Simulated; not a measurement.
# Energy of zinc-blende CdSe less that of wurtzite CdSe, by level of theory

No measured value is used here.

```json
[
 {"level (code)": "LDA", "value (meV/atom)": "-1"},
 {"level (code)": "PBE", "value (meV/atom)": "-1"},
 {"level (code)": "PBEsol", "value (meV/atom)": "-1"},
 {"level (code)": "PBE-D3(BJ)", "value (meV/atom)": "-1"},
 {"level (code)": "PBE-D4", "value (meV/atom)": "-1"},
 {"level (code)": "rVV10", "value (meV/atom)": "-2"},
 {"level (code)": "r²SCAN", "value (meV/atom)": "0"},
 {"level (code)": "r²SCAN-D4", "value (meV/atom)": "0"},
 {"level (code)": "r²SCAN+rVV10", "value (meV/atom)": "0"},
 {"level (code)": "HSE06", "value (meV/atom)": "1"},
 {"level (code)": "PBE0", "value (meV/atom)": "1"}
]
```

Values are at the level's own relaxed cell; PBE0 at the r²SCAN cell. The program's density-functional and Hartree–Fock values are scalar-relativistic unless marked +SOC, with PAW data made under PBE.

The program is an electronic-structure code.
